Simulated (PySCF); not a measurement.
# SiH4O2 (Si(OH)2H2): levels of theory compared

We compute a comparison of 4 runs (SCS-MP2/x2c-SVPall, RI-MP2/pc-2, CCSD/cc-pVDZ) of SiH4O2 (Si(OH)2H2). Input form: a Python script.

Program for the calculation: PySCF 2.14.0.

4 further runs of the same task are left out: 4 that didn't finish.

## (1) The molecule

SiH4O2: 7 atoms, total charge 0, spin state singlet. As SMILES, `[H][Si]([H])(O)O`. The coordinates come from a GFN2-xTB relaxation. This is one conformer, not always the lowest.

Bond lengths: Si1–O2 1.634 Å, Si1–O4 1.617 Å, O2–H3 0.951 Å, O4–H5 0.954 Å, Si1–H6 1.456 Å, Si1–H7 1.462 Å. Angles: O2–Si1–O4 105.5°, Si1–O2–H3 120.5°, O2–Si1–H6 111.7°, O2–Si1–H7 109.2°, O4–Si1–H6 106.2°, O4–Si1–H7 110.7°, Si1–O4–H5 119.4°, H6–Si1–H7 113.2°.

## (2) A single-point energy at SCS-MP2/x2c-SVPall (density fitting with def2-universal-jkfit) (run 1)

Contents of mol.sdf:

```

     RDKit          3D

  7  6  0  0  0  0  0  0  0  0999 V2000
   -0.2522    0.0637   -0.3466 Si  0  0  0  0  0  4  0  0  0  0  0  0
   -0.1977    0.0445    1.2863 O   0  0  0  0  0  0  0  0  0  0  0  0
   -0.9957    0.1270    1.7966 H   0  0  0  0  0  0  0  0  0  0  0  0
    1.2842   -0.0729   -0.8318 O   0  0  0  0  0  0  0  0  0  0  0  0
    1.9337   -0.4339   -0.2342 H   0  0  0  0  0  0  0  0  0  0  0  0
   -0.7268    1.3427   -0.8550 H   0  0  0  0  0  0  0  0  0  0  0  0
   -1.0454   -1.0711   -0.8152 H   0  0  0  0  0  0  0  0  0  0  0  0
  2  1  1  0
  3  2  1  0
  4  1  1  0
  5  4  1  0
  6  1  1  0
  7  1  1  0
M  END
$$$$
```

Contents of calc.py:

```python
from pyscf import gto, scf, mp
from rdkit import Chem

rd = Chem.MolFromMolFile('mol.sdf', removeHs=False, sanitize=False)
xyz = rd.GetConformer().GetPositions()
geom = [(a.GetSymbol(), tuple(x)) for a, x in zip(rd.GetAtoms(), xyz)]
for s, x in geom:
    print('%-2s %12.6f %12.6f %12.6f' % (s, *x))

mol = gto.Mole()
mol.atom = geom
mol.basis = 'x2c-svpall'
mol.max_memory = 1860
mol.symmetry = True
mol.verbose = 4
mol.spin = 0
mol.build()

mf = scf.RHF(mol)
mf = mf.density_fit(auxbasis='def2-universal-jkfit')
mf.kernel()

pt = mp.MP2(mf, frozen=7).run()
energy = mf.e_tot + 1.2 * pt.e_corr_os + pt.e_corr_ss / 3
print('Final energy', energy)
```

Started as:

```bash
$ OMP_NUM_THREADS=1 python calc.py
```

The log of the run:

```text
Si    -0.252200     0.063700    -0.346600
O     -0.197700     0.044500     1.286300
H     -0.995700     0.127000     1.796600
O      1.284200    -0.072900    -0.831800
H      1.933700    -0.433900    -0.234200
H     -0.726800     1.342700    -0.855000
H     -1.045400    -1.071100    -0.815200

PySCF version 2.14.0

[... 66 lines left out ...]
converged SCF energy = -440.793857074802
[... 1 line left out ...]
******** <class 'pyscf.mp.dfmp2.DFRMP2'> ********
nocc = 10, nmo = 59
frozen orbitals 7
E(DFRMP2) = -441.266188746497  E_corr = -0.47233167169481
E(SCS-DFRMP2) = -441.25973848309  E_corr = -0.465881408287406
E_corr(same-spin) = -0.116442228168884
E_corr(oppo-spin) = -0.355889443525926
Final energy -441.2597384830898
```

It took 0.96 s on 1 thread of AMD EPYC 7R43 (Zen 3), shared host; peak memory 0.15 GiB.

## (3) The energy at RI-MP2/pc-2 (density fitting with cc-pvdz-jkfit) (run 2)

Contents of run.py:

```python
from pyscf import gto, scf, mp

system = gto.M(
    atom='''
Si
O 1 1.633853
H 2 0.950825 1 120.48613
O 1 1.617015 2 105.49765 3 179.03303
H 4 0.953578 1 119.40987 2 20.80835
H 1 1.455856 4 106.20457 5 139.53799
H 1 1.461658 6 113.15581 4 -121.66999
''',
    basis='pc-2',
    max_memory=1860,
    verbose=4,
    spin=0,
    symmetry=True,
)

mf = scf.RHF(system)
mf = mf.density_fit(auxbasis='cc-pvdz-jkfit')
mf.kernel()

pt = mp.MP2(mf, frozen=7).density_fit().run()
etot = pt.e_tot
print('E(%s) = %.9f' % ('RI-MP2', etot))
```

Started as:

```bash
$ OMP_NUM_THREADS=1 python run.py
```

The log of the run:

```text
PySCF version 2.14.0

[... 68 lines left out ...]
converged SCF energy = -441.16636081463
[... 18 lines left out ...]
WARN: Even tempered Gaussians are generated as DF auxbasis for  O H Si

mem_avail = 1690.14  mem_blk = 0.18  auxlen = 719

E(DFRMP2) = -441.76107915221  E_corr = -0.594718337580871
E(SCS-DFRMP2) = -441.757163014154  E_corr = -0.590802199524114
E_corr(same-spin) = -0.141761314122613
E_corr(oppo-spin) = -0.452957023458258
E(RI-MP2) = -441.761079152
```

It took 1.7 s on 1 thread of AMD EPYC 7R43 (Zen 3), shared host; peak memory 0.28 GiB.

Run 3 isn't shown in full; the table further down has it.

## (4) The energy at CCSD/cc-pVDZ (run 4)

Contents of job.py:

```python
# Si(OH)2H2
from pyscf import gto, scf, cc

mol = gto.Mole()
mol.atom = '''
Si
O 1 1.633853
H 2 0.950825 1 120.48613
O 1 1.617015 2 105.49765 3 179.03303
H 4 0.953578 1 119.40987 2 20.80835
H 1 1.455856 4 106.20457 5 139.53799
H 1 1.461658 6 113.15581 4 -121.66999
'''
mol.basis = 'cc-pvdz'
mol.verbose = 3
mol.charge = 0
mol.spin = 0
mol.max_memory = 1860
mol.build()

mf = scf.RHF(mol)
mf.DIIS = scf.EDIIS
mf.kernel()

mycc = cc.CCSD(mf, frozen=7)
mycc.kernel()
e_tot = mycc.e_tot
print(f'total energy: {e_tot:.8f} hartree')
dip = mf.dip_moment()
pop, q = mf.mulliken_pop()
```

Started as:

```bash
$ OMP_NUM_THREADS=1 python job.py
```

The log of the run:

```text
converged SCF energy = -441.068413695704
[... 1 line left out ...]
total energy: -441.56882021 hartree
Dipole moment(X, Y, Z, Debye):  1.31051, -0.50742,  1.16393
[... 74 lines left out ...]
charge of    6H =     -0.19115
```

Wall time 3.6 s (1 thread of AMD EPYC 7R43 (Zen 3), shared host); peak memory 0.2 GiB.

## (5) Overview of the runs

```tsv
run	level	integral approximation	solver	energy (Eh)	dipole moment (D) of the reference	HOMO energy (eV)	LUMO energy (eV)	wall time
1	SCS-MP2/x2c-SVPall (density fitting with def2-universal-jkfit)	def2-universal-jkfit	DIIS	-441.259738	1.91	-12.08	4.55	0.96 s
2	RI-MP2/pc-2 (density fitting with cc-pvdz-jkfit)	cc-pvdz-jkfit	DIIS	-441.761079	1.84	-12.20	2.69	1.7 s
3	RI-MP2/pc-2 (sfX2C, density fitting with cc-pvdz-jkfit)	cc-pvdz-jkfit	DIIS	-442.410246	1.84	-12.20	2.69	1.9 s
4	CCSD/cc-pVDZ	none	EDIIS	-441.568820	1.82	-11.99	4.56	3.6 s
```

## (6) Outcome

| quantity | value |
| --- | --- |
| run 4: total energy | -441.56882 Eh |
| run 4: dipole moment (Hartree–Fock density) | 1.82 D |
| run 4: HOMO energy (Hartree–Fock orbitals) | -11.99 eV |
| run 4: LUMO energy (Hartree–Fock orbitals) | 4.56 eV |
| run 4: HOMO–LUMO gap (Hartree–Fock orbitals) | 16.55 eV |
| run 4: correlation energy (7 core orbitals frozen) | -500.4 mEh |
| run 4: T1 diagnostic | 0.011 |

In words: Some runs of one species differ in core potentials or relativity; totals across that change don't compare. In run 1 relativity is left out where basis or elements ask for it. All runs together took 8.2 s, the longest 3.6 s.
